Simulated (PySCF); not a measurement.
Lewis adducts of B(Cl)3. All species are isolated molecules in the gas phase. One relaxed conformer stands for each flexible species; it need not be the lowest. Strings in code marks are SMILES.

The numbers are results of B3LYP-D3(BJ)/def2-TZVP // B3LYP-D3(BJ)/def2-SVP in PySCF, not measurements. All candidates: neutral, multiplicity 1. B3LYP has the VWN-RPA correlation part, as in Gaussian. Excitations are Tamm–Dancoff values on a coarser integration grid. The basis has no diffuse functions, so Rydberg states are missing or too high.

```json
{
 "S1 excitation (TDA)": "5.74 eV",
 "HOMO": "-5.89 eV",
 "dipole_moment": "0.42 D"
}
```

**Question.** Which member has these values?
(A) `COC`
(B) `CN(C)C`
(C) [B(Cl)3(N(CH3)3)]
(D) [B(Cl)3(CH3CN)]

**Answer.** B, `CN(C)C`. The others give [B(Cl)3(CH3CN)]: 4.82 eV, -7.42 eV, 9.51 D; `COC`: 7.13 eV, -7.21 eV, 1.19 D; [B(Cl)3(N(CH3)3)]: 7.12 eV, -7.57 eV, 6.54 D
